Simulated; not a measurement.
A run for the program: R-CCSD(T)/cc-pVTZ on CHN (SMILES C#N).

Input:
```yaml
crystal:
  periodic: [false, false, false]
  atoms:
    - {symbol: C, position_ang: [-0.02648390, -0.00000000, -0.00000000]}
    - {symbol: N, position_ang: [1.11968733, 0.00000000, 0.00000000]}
    - {symbol: H, position_ang: [-1.09320343, 0.00000000, 0.00000000]}
basis:
  gaussian:
    orbitals: cc-pVTZ
magnetization: {spin_polarized: false}
correlation: {method: ccsd_t, electrons: outside_noble_gas}
scf: {lower_state_search: off}
```

Task: Give the final energy of this run.

Result: -93.2748 hartree (reference determinant -92.9089, T1 diagnostic 0.014).
